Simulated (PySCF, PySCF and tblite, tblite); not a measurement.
# C₂H₇N: conformers and averaged spectra, part 2 of 3

PySCF and tblite. Atoms count from 0. Earlier steps stand in the parts before.

## (12) Shieldings, conformer 2: PBE0/pcSseg-1 in cyclohexane

What the job is given:

```
{"job": {"xc": "PBE0", "basis": "pcSseg-1", "solvent": "cyclohexane", "kind": "nmr", "pop": false}, "charge": 0, "multiplicity": 1}
C     -1.145744     0.070614    -0.008807
C      0.269043    -0.435812    -0.216774
N      1.217690     0.370001     0.528351
H     -1.881621    -0.570116    -0.517379
H     -1.263655     1.091729    -0.408853
H     -1.386401     0.103708     1.064270
H      0.337720    -1.473203     0.154439
H      0.474182    -0.491947    -1.308448
H      1.223683     1.323682     0.169234
H      2.163986     0.016002     0.405720
```

What it wrote:

```text
coarse grid: 7576 points
cycle   1  E = -134.9420553465  dE =  6.770e-02  |g| = 3.722e-01  |ddm| = 2.482e+00
cycle   2  E = -134.9318563112  dE =  1.020e-02  |g| = 4.399e-01  |ddm| = 6.324e-01
cycle   3  E = -134.9759478349  dE = -4.409e-02  |g| = 2.934e-02  |ddm| = 3.382e-01
cycle   4  E = -134.9760756872  dE = -1.279e-04  |g| = 1.399e-02  |ddm| = 2.587e-02
cycle   5  E = -134.9761171172  dE = -4.143e-05  |g| = 3.178e-03  |ddm| = 1.137e-02
cycle   6  E = -134.9761193872  dE = -2.270e-06  |g| = 3.782e-04  |ddm| = 2.344e-03
final grid: 71016 points
cycle   7  E = -134.9915140395  dE = -1.683e-05  |g| = 7.076e-03  |ddm| = 1.567e-02
cycle   8  E = -134.9915091989  dE =  4.841e-06  |g| = 8.510e-03  |ddm| = 1.169e-02
cycle   9  E = -134.9915263574  dE = -1.716e-05  |g| = 3.343e-04  |ddm| = 6.202e-03
cycle  10  E = -134.9915263763  dE = -1.889e-08  |g| = 1.626e-04  |ddm| = 3.203e-04
cycle  11  E = -134.9915263818  dE = -5.460e-09  |g| = 2.265e-05  |ddm| = 1.145e-04
cycle  12  E = -134.9915263819  dE = -1.134e-10  |g| = 3.632e-06  |ddm| = 2.377e-05
converged SCF energy = -134.9915263819

GIAO shielding tensors (ppm)
atom      isotropic    diamagn.    paramagn.     s11        s22        s33       span
  0 C      165.116     247.050     -81.934    149.882    160.852    184.613     34.731
  1 C      144.303     243.763     -99.459    128.076    138.267    166.568     38.492
  2 N      227.519     314.216     -86.698    188.036    237.734    256.786     68.750
  3 H       30.172      28.992       1.180     26.327     27.474     36.716     10.389
  4 H       30.319      29.806       0.513     26.810     28.511     35.637      8.827
  5 H       30.026      29.165       0.861     26.736     27.763     35.578      8.841
  6 H       28.733      29.557      -0.824     24.268     27.889     34.040      9.771
  7 H       28.340      29.917      -1.577     22.989     27.717     34.315     11.326
  8 H       31.326      31.418      -0.093     24.761     29.420     39.796     15.034
  9 H       30.602      30.304       0.298     23.375     27.439     40.991     17.616
```

Wall time 2.9 s (1 thread of Arm Neoverse V2, shared host); peak memory 0.44 GiB.

In short: HOMO -6.74 eV, LUMO 1.59 eV; dipole 1.50 D.

## (13) Single-point energy, conformer 2: PBE0/def2-TZVP in cyclohexane

Changed since step 12:

```diff
@@ -1,2 +1,2 @@
-{"job": {"xc": "PBE0", "basis": "pcSseg-1", "solvent": "cyclohexane", "kind": "nmr", "pop": false}, "charge": 0, "multiplicity": 1}
+{"job": {"xc": "PBE0", "basis": "def2-TZVP", "solvent": "cyclohexane", "kind": "sp"}, "charge": 0, "multiplicity": 1}
 C     -1.145744     0.070614    -0.008807
```

What it wrote:

```text
coarse grid: 7576 points
cycle   1  E = -135.0329529080  dE =  5.762e-02  |g| = 3.861e-01  |ddm| = 1.963e+00
cycle   2  E = -135.0169588025  dE =  1.599e-02  |g| = 4.809e-01  |ddm| = 6.447e-01
cycle   3  E = -135.0694806545  dE = -5.252e-02  |g| = 3.424e-02  |ddm| = 3.639e-01
cycle   4  E = -135.0696446122  dE = -1.640e-04  |g| = 1.919e-02  |ddm| = 3.182e-02
cycle   5  E = -135.0697232780  dE = -7.867e-05  |g| = 3.239e-03  |ddm| = 1.267e-02
cycle   6  E = -135.0697255970  dE = -2.319e-06  |g| = 5.461e-04  |ddm| = 2.303e-03
final grid: 71016 points
cycle   7  E = -135.0608155013  dE = -3.958e-05  |g| = 7.262e-03  |ddm| = 3.199e-02
cycle   8  E = -135.0608097899  dE =  5.711e-06  |g| = 8.814e-03  |ddm| = 1.147e-02
cycle   9  E = -135.0608279068  dE = -1.812e-05  |g| = 4.810e-04  |ddm| = 6.045e-03
cycle  10  E = -135.0608279444  dE = -3.760e-08  |g| = 2.409e-04  |ddm| = 4.421e-04
cycle  11  E = -135.0608279563  dE = -1.198e-08  |g| = 3.741e-05  |ddm| = 1.500e-04
cycle  12  E = -135.0608279567  dE = -3.197e-10  |g| = 6.174e-06  |ddm| = 3.616e-05
converged SCF energy = -135.0608279567
```

Wall time 2.6 s (1 thread of Arm Neoverse V2, shared host); peak memory 0.58 GiB.

This run: HOMO -6.83 eV, LUMO 1.23 eV; dipole 1.45 D.

## (14) Averages: properties at PBE0/pcSseg-1 in cyclohexane

What the job is given:

```
{"job": {"study": "conf", "smiles": "CCN", "search": {"seed": 4174, "n_embed": 90, "ff_keep": 14, "window": 4.0, "nmax": 5, "temps": [180, 230, 298.15, 330, 400], "t_ref": 298.15, "order": 0.0005, "geom": true}, "level": {"nmr": {"xc": "PBE0", "basis": "pcSseg-1", "solvent": "cyclohexane"}, "sp": {"xc": "PBE0", "basis": "def2-TZVP", "solvent": "cyclohexane"}}, "kind": "conf"}, "charge": 0, "multiplicity": 1}
C     -1.145744     0.070614    -0.008807
C      0.269043    -0.435812    -0.216774
N      1.217690     0.370001     0.528351
H     -1.881621    -0.570116    -0.517379
H     -1.263655     1.091729    -0.408853
H     -1.386401     0.103708     1.064270
H      0.337720    -1.473203     0.154439
H      0.474182    -0.491947    -1.308448
H      1.223683     1.323682     0.169234
H      2.163986     0.016002     0.405720
```

What it wrote:

```text
conformer  sym    E(xTB)   E(DFT)   G(298.15 K)  weight  dipole/D
    1     Cs      0.000    0.000    0.409   0.3339    1.469
    2     C1      1.086    0.188    0.000   0.6661    1.447

mean shielding (ppm) by class
class atoms           180 K      230 K   298.15 K      330 K      400 K
  0 C  0            163.485    163.523    163.557    163.568    163.587
  1 C  1            144.165    144.168    144.171    144.172    144.174
  2 N  2            226.024     226.06    226.091    226.101    226.118
  3 H  3,4,5         30.213     30.212     30.211     30.211      30.21
  4 H  6,7             28.6     28.599     28.597     28.597     28.596
  5 H  8,9           30.997     30.996     30.995     30.995     30.995
```

Wall time 11 s (1 thread of Arm Neoverse V2, shared host). This counts the runs that the step sums up.

Against the first level, at 298 K (shifts, ppm; largest changes first):

```
     atoms  PBE0/pcSseg-1  PBE0/pcSseg-1 in cyclohexane  change
        N2           41.6                          40.8    -0.8
        C1           40.4                          40.6    +0.2
        C0           21.1                          21.3    +0.2
    H8, H9           0.12                          0.26   +0.15
    H6, H7           2.67                          2.66   -0.01
H3, H4, H5           1.05                          1.05   -0.00
```

Weights: from PBE0/def2-TZVP energies 1: 30 %, 2: 70 %; from PBE0/def2-TZVP in cyclohexane energies 1: 33 %, 2: 67 % (with a dispersion term where the level has one and the same thermal terms, so they don't follow from the SCF energies alone). Times: 11 s and 11 s.

## (15) Shieldings, conformer 1: PBE0/pcSseg-1 in chloroform

What the job is given:

```
{"job": {"xc": "PBE0", "basis": "pcSseg-1", "solvent": "chloroform", "kind": "nmr", "pop": false}, "charge": 0, "multiplicity": 1}
C     -1.047833    -0.212481     0.038772
C      0.250569     0.569378     0.197933
N      1.458723    -0.111428    -0.224263
H     -1.021338    -1.147650     0.622682
H     -1.219436    -0.484555    -1.016125
H     -1.919865     0.369206     0.379457
H      0.178221     1.518046    -0.361745
H      0.374330     0.863688     1.254594
H      1.568507    -0.983216     0.291799
H      1.387005    -0.376335    -1.205631
```

What it wrote:

```text
coarse grid: 7576 points
cycle   1  E = -134.9469526140  dE =  5.854e-02  |g| = 3.620e-01  |ddm| = 2.467e+00
cycle   2  E = -134.9405280238  dE =  6.425e-03  |g| = 4.123e-01  |ddm| = 6.219e-01
cycle   3  E = -134.9791226795  dE = -3.859e-02  |g| = 3.068e-02  |ddm| = 3.207e-01
cycle   4  E = -134.9792672017  dE = -1.445e-04  |g| = 1.368e-02  |ddm| = 2.592e-02
cycle   5  E = -134.9793063683  dE = -3.917e-05  |g| = 3.607e-03  |ddm| = 1.153e-02
cycle   6  E = -134.9793093346  dE = -2.966e-06  |g| = 3.472e-04  |ddm| = 2.768e-03
final grid: 71016 points
cycle   7  E = -134.9942893007  dE = -1.681e-05  |g| = 6.856e-03  |ddm| = 1.545e-02
cycle   8  E = -134.9942854260  dE =  3.875e-06  |g| = 8.052e-03  |ddm| = 1.106e-02
cycle   9  E = -134.9943006874  dE = -1.526e-05  |g| = 2.977e-04  |ddm| = 5.896e-03
cycle  10  E = -134.9943007015  dE = -1.409e-08  |g| = 1.529e-04  |ddm| = 2.771e-04
cycle  11  E = -134.9943007065  dE = -5.005e-09  |g| = 1.580e-05  |ddm| = 1.099e-04
cycle  12  E = -134.9943007066  dE = -5.048e-11  |g| = 3.559e-06  |ddm| = 1.352e-05
converged SCF energy = -134.9943007066

GIAO shielding tensors (ppm)
atom      isotropic    diamagn.    paramagn.     s11        s22        s33       span
  0 C      161.032     248.923     -87.891    142.265    155.785    185.046     42.781
  1 C      144.061     243.328     -99.267    121.389    143.375    167.420     46.031
  2 N      225.324     316.720     -91.395    197.417    230.398    248.158     50.741
  3 H       30.333      30.373      -0.039     27.346     28.366     35.288      7.943
  4 H       30.332      30.369      -0.037     27.345     28.366     35.287      7.942
  5 H       30.122      29.482       0.640     26.225     27.256     36.885     10.660
  6 H       28.715      29.412      -0.697     23.431     28.478     34.236     10.805
  7 H       28.714      29.413      -0.699     23.430     28.477     34.236     10.806
  8 H       30.930      31.782      -0.852     24.748     28.236     39.806     15.059
  9 H       30.929      31.777      -0.849     24.745     28.235     39.806     15.061
```

Wall time 2.9 s (1 thread of Arm Neoverse V2, shared host); peak memory 0.44 GiB.

Key values: HOMO -6.82 eV, LUMO 1.63 eV; dipole 1.60 D.

## (16) Single-point energy, conformer 1: PBE0/def2-TZVP in chloroform

Changed since step 15:

```diff
@@ -1,2 +1,2 @@
-{"job": {"xc": "PBE0", "basis": "pcSseg-1", "solvent": "chloroform", "kind": "nmr", "pop": false}, "charge": 0, "multiplicity": 1}
+{"job": {"xc": "PBE0", "basis": "def2-TZVP", "solvent": "chloroform", "kind": "sp"}, "charge": 0, "multiplicity": 1}
 C     -1.047833    -0.212481     0.038772
```

What it wrote:

```text
coarse grid: 7576 points
cycle   1  E = -135.0381482420  dE =  4.842e-02  |g| = 3.762e-01  |ddm| = 1.955e+00
cycle   2  E = -135.0271696585  dE =  1.098e-02  |g| = 4.501e-01  |ddm| = 7.291e-01
cycle   3  E = -135.0728918739  dE = -4.572e-02  |g| = 3.535e-02  |ddm| = 4.223e-01
cycle   4  E = -135.0730759806  dE = -1.841e-04  |g| = 1.849e-02  |ddm| = 3.212e-02
cycle   5  E = -135.0731480433  dE = -7.206e-05  |g| = 3.771e-03  |ddm| = 1.270e-02
cycle   6  E = -135.0731512954  dE = -3.252e-06  |g| = 5.016e-04  |ddm| = 2.815e-03
final grid: 71016 points
cycle   7  E = -135.0632617081  dE = -3.839e-05  |g| = 6.942e-03  |ddm| = 2.978e-02
cycle   8  E = -135.0632572184  dE =  4.490e-06  |g| = 8.201e-03  |ddm| = 1.175e-02
cycle   9  E = -135.0632728282  dE = -1.561e-05  |g| = 4.266e-04  |ddm| = 6.456e-03
cycle  10  E = -135.0632728539  dE = -2.577e-08  |g| = 2.365e-04  |ddm| = 4.001e-04
cycle  11  E = -135.0632728659  dE = -1.196e-08  |g| = 2.582e-05  |ddm| = 1.451e-04
cycle  12  E = -135.0632728660  dE = -1.450e-10  |g| = 5.496e-06  |ddm| = 2.511e-05
converged SCF energy = -135.0632728660
```

It took 2.7 s on 1 thread of Arm Neoverse V2, shared host; peak memory 0.58 GiB.

Key values: HOMO -6.89 eV, LUMO 1.30 eV; dipole 1.60 D.

## (17) Shieldings, conformer 2: PBE0/pcSseg-1 in chloroform

What the job is given:

```
{"job": {"xc": "PBE0", "basis": "pcSseg-1", "solvent": "chloroform", "kind": "nmr", "pop": false}, "charge": 0, "multiplicity": 1}
C     -1.145744     0.070614    -0.008807
C      0.269043    -0.435812    -0.216774
N      1.217690     0.370001     0.528351
H     -1.881621    -0.570116    -0.517379
H     -1.263655     1.091729    -0.408853
H     -1.386401     0.103708     1.064270
H      0.337720    -1.473203     0.154439
H      0.474182    -0.491947    -1.308448
H      1.223683     1.323682     0.169234
H      2.163986     0.016002     0.405720
```

What it wrote:

```text
coarse grid: 7576 points
cycle   1  E = -134.9451155819  dE =  6.473e-02  |g| = 3.668e-01  |ddm| = 2.482e+00
cycle   2  E = -134.9361262529  dE =  8.989e-03  |g| = 4.291e-01  |ddm| = 6.094e-01
cycle   3  E = -134.9780089073  dE = -4.188e-02  |g| = 2.825e-02  |ddm| = 3.237e-01
cycle   4  E = -134.9781250179  dE = -1.161e-04  |g| = 1.370e-02  |ddm| = 2.411e-02
cycle   5  E = -134.9781647291  dE = -3.971e-05  |g| = 3.099e-03  |ddm| = 1.102e-02
cycle   6  E = -134.9781669069  dE = -2.178e-06  |g| = 3.356e-04  |ddm| = 2.288e-03
final grid: 71016 points
cycle   7  E = -134.9935519143  dE = -1.694e-05  |g| = 7.038e-03  |ddm| = 1.566e-02
cycle   8  E = -134.9935474605  dE =  4.454e-06  |g| = 8.388e-03  |ddm| = 1.149e-02
cycle   9  E = -134.9935640945  dE = -1.663e-05  |g| = 3.266e-04  |ddm| = 6.041e-03
cycle  10  E = -134.9935641123  dE = -1.780e-08  |g| = 1.611e-04  |ddm| = 3.073e-04
cycle  11  E = -134.9935641176  dE = -5.377e-09  |g| = 2.120e-05  |ddm| = 1.113e-04
cycle  12  E = -134.9935641177  dE = -1.000e-10  |g| = 3.202e-06  |ddm| = 2.174e-05
converged SCF energy = -134.9935641177

GIAO shielding tensors (ppm)
atom      isotropic    diamagn.    paramagn.     s11        s22        s33       span
  0 C      165.274     247.226     -81.951    149.881    161.013    184.929     35.048
  1 C      144.487     243.692     -99.205    128.272    138.383    166.807     38.534
  2 N      229.072     314.836     -85.764    189.097    239.322    258.796     69.699
  3 H       30.136      28.979       1.157     26.277     27.419     36.712     10.434
  4 H       30.273      29.793       0.480     26.753     28.446     35.621      8.867
  5 H       30.111      29.263       0.847     26.837     27.857     35.638      8.801
  6 H       28.734      29.566      -0.832     24.242     27.879     34.080      9.838
  7 H       28.320      29.867      -1.547     22.987     27.668     34.305     11.318
  8 H       31.174      31.386      -0.211     24.581     29.125     39.817     15.236
  9 H       30.472      30.257       0.214     23.210     27.170     41.035     17.825
```

Run time: 2.9 s. Hardware: 1 thread of Arm Neoverse V2, shared host; peak memory 0.43 GiB.

Key values: HOMO -6.78 eV, LUMO 1.65 eV; dipole 1.63 D.

## (18) Single-point energy, conformer 2: PBE0/def2-TZVP in chloroform

Changed since step 17:

```diff
@@ -1,2 +1,2 @@
-{"job": {"xc": "PBE0", "basis": "pcSseg-1", "solvent": "chloroform", "kind": "nmr", "pop": false}, "charge": 0, "multiplicity": 1}
+{"job": {"xc": "PBE0", "basis": "def2-TZVP", "solvent": "chloroform", "kind": "sp"}, "charge": 0, "multiplicity": 1}
 C     -1.145744     0.070614    -0.008807
```

What it wrote:

```text
coarse grid: 7576 points
cycle   1  E = -135.0361018608  dE =  5.456e-02  |g| = 3.808e-01  |ddm| = 1.963e+00
cycle   2  E = -135.0217743525  dE =  1.433e-02  |g| = 4.690e-01  |ddm| = 6.322e-01
cycle   3  E = -135.0716045892  dE = -4.983e-02  |g| = 3.324e-02  |ddm| = 3.530e-01
cycle   4  E = -135.0717559224  dE = -1.513e-04  |g| = 1.894e-02  |ddm| = 3.060e-02
cycle   5  E = -135.0718323875  dE = -7.647e-05  |g| = 3.074e-03  |ddm| = 1.226e-02
cycle   6  E = -135.0718345153  dE = -2.128e-06  |g| = 4.979e-04  |ddm| = 2.145e-03
final grid: 71016 points
cycle   7  E = -135.0629158600  dE = -3.970e-05  |g| = 7.227e-03  |ddm| = 3.199e-02
cycle   8  E = -135.0629105470  dE =  5.313e-06  |g| = 8.697e-03  |ddm| = 1.141e-02
cycle   9  E = -135.0629281405  dE = -1.759e-05  |g| = 4.717e-04  |ddm| = 5.944e-03
cycle  10  E = -135.0629281758  dE = -3.525e-08  |g| = 2.409e-04  |ddm| = 4.371e-04
cycle  11  E = -135.0629281878  dE = -1.200e-08  |g| = 3.433e-05  |ddm| = 1.480e-04
cycle  12  E = -135.0629281881  dE = -2.698e-10  |g| = 5.527e-06  |ddm| = 3.425e-05
converged SCF energy = -135.0629281881
```

It took 2.6 s on 1 thread of Arm Neoverse V2, shared host; peak memory 0.58 GiB.

This run: HOMO -6.87 eV, LUMO 1.31 eV; dipole 1.59 D.

## (19) The ensemble: properties at PBE0/pcSseg-1 in chloroform

What the job is given:

```
{"job": {"study": "conf", "smiles": "CCN", "search": {"seed": 4174, "n_embed": 90, "ff_keep": 14, "window": 4.0, "nmax": 5, "temps": [180, 230, 298.15, 330, 400], "t_ref": 298.15, "order": 0.0005, "geom": true}, "level": {"nmr": {"xc": "PBE0", "basis": "pcSseg-1", "solvent": "chloroform"}, "sp": {"xc": "PBE0", "basis": "def2-TZVP", "solvent": "chloroform"}}, "kind": "conf"}, "charge": 0, "multiplicity": 1}
C     -1.145744     0.070614    -0.008807
C      0.269043    -0.435812    -0.216774
N      1.217690     0.370001     0.528351
H     -1.881621    -0.570116    -0.517379
H     -1.263655     1.091729    -0.408853
H     -1.386401     0.103708     1.064270
H      0.337720    -1.473203     0.154439
H      0.474182    -0.491947    -1.308448
H      1.223683     1.323682     0.169234
H      2.163986     0.016002     0.405720
```

What it wrote:

```text
conformer  sym    E(xTB)   E(DFT)   G(298.15 K)  weight  dipole/D
    1     Cs      0.000    0.000    0.347   0.3575    1.603
    2     C1      1.086    0.250    0.000   0.6425    1.594

mean shielding (ppm) by class
class atoms           180 K      230 K   298.15 K      330 K      400 K
  0 C  0            163.621    163.695    163.758    163.778    163.811
  1 C  1            144.321    144.329    144.335    144.337     144.34
  2 N  2            227.611    227.677    227.732     227.75    227.779
  3 H  3,4,5         30.208     30.207     30.205     30.205     30.204
  4 H  6,7             28.6     28.597     28.594     28.593     28.592
  5 H  8,9           30.864     30.863     30.861      30.86      30.86
```

Wall time 11 s (1 thread of Arm Neoverse V2, shared host). This counts the runs that the step sums up.

Against the first level, at 298 K (shifts, ppm; largest changes first):

```
     atoms  PBE0/pcSseg-1  PBE0/pcSseg-1 in chloroform  change
        N2           41.6                         40.1    -1.5
        C1           40.4                         40.8    +0.4
        C0           21.1                         21.4    +0.3
    H8, H9           0.12                         0.39   +0.27
    H6, H7           2.67                         2.65   -0.01
H3, H4, H5           1.05                         1.04   -0.01
```

Weights: from PBE0/def2-TZVP energies 1: 30 %, 2: 70 %; from PBE0/def2-TZVP in chloroform energies 1: 36 %, 2: 64 % (with a dispersion term where the level has one and the same thermal terms, so they don't follow from the SCF energies alone). Times: 11 s and 11 s.

## (20) Shieldings, conformer 1: PBE0/pcSseg-1 in acetone

What the job is given:

```
{"job": {"xc": "PBE0", "basis": "pcSseg-1", "solvent": "acetone", "kind": "nmr", "pop": false}, "charge": 0, "multiplicity": 1}
C     -1.047833    -0.212481     0.038772
C      0.250569     0.569378     0.197933
N      1.458723    -0.111428    -0.224263
H     -1.021338    -1.147650     0.622682
H     -1.219436    -0.484555    -1.016125
H     -1.919865     0.369206     0.379457
H      0.178221     1.518046    -0.361745
H      0.374330     0.863688     1.254594
H      1.568507    -0.983216     0.291799
H      1.387005    -0.376335    -1.205631
```

What it wrote:

```text
coarse grid: 7576 points
cycle   1  E = -134.9491028695  dE =  5.645e-02  |g| = 3.593e-01  |ddm| = 2.467e+00
cycle   2  E = -134.9431446624  dE =  5.958e-03  |g| = 4.072e-01  |ddm| = 6.072e-01
cycle   3  E = -134.9807826037  dE = -3.764e-02  |g| = 2.955e-02  |ddm| = 3.120e-01
cycle   4  E = -134.9809137759  dE = -1.312e-04  |g| = 1.350e-02  |ddm| = 2.449e-02
cycle   5  E = -134.9809520150  dE = -3.824e-05  |g| = 3.523e-03  |ddm| = 1.133e-02
cycle   6  E = -134.9809548644  dE = -2.849e-06  |g| = 3.278e-04  |ddm| = 2.738e-03
final grid: 71016 points
cycle   7  E = -134.9959235083  dE = -1.690e-05  |g| = 6.833e-03  |ddm| = 1.540e-02
cycle   8  E = -134.9959198452  dE =  3.663e-06  |g| = 7.979e-03  |ddm| = 1.091e-02
cycle   9  E = -134.9959348068  dE = -1.496e-05  |g| = 2.957e-04  |ddm| = 5.788e-03
cycle  10  E = -134.9959348207  dE = -1.392e-08  |g| = 1.514e-04  |ddm| = 2.733e-04
cycle  11  E = -134.9959348256  dE = -4.905e-09  |g| = 1.520e-05  |ddm| = 1.072e-04
cycle  12  E = -134.9959348257  dE = -4.695e-11  |g| = 3.217e-06  |ddm| = 1.310e-05
converged SCF energy = -134.9959348257

GIAO shielding tensors (ppm)
atom      isotropic    diamagn.    paramagn.     s11        s22        s33       span
  0 C      161.482     248.902     -87.420    142.748    156.374    185.324     42.576
  1 C      144.154     243.353     -99.198    121.422    143.436    167.605     46.183
  2 N      226.872     317.154     -90.282    198.452    232.586    249.576     51.124
  3 H       30.294      30.335      -0.041     27.268     28.330     35.283      8.016
  4 H       30.294      30.332      -0.038     27.268     28.331     35.282      8.015
  5 H       30.136      29.472       0.664     26.230     27.266     36.914     10.684
  6 H       28.716      29.436      -0.720     23.415     28.496     34.236     10.821
  7 H       28.715      29.436      -0.722     23.414     28.495     34.235     10.822
  8 H       30.827      31.774      -0.947     24.603     28.052     39.827     15.224
  9 H       30.828      31.770      -0.943     24.602     28.053     39.827     15.225
```

Run time: 2.9 s. Hardware: 1 thread of Arm Neoverse V2, shared host; peak memory 0.44 GiB.

Key values: HOMO -6.85 eV, LUMO 1.69 eV; dipole 1.69 D.

(Continued in part 3 of 3.)
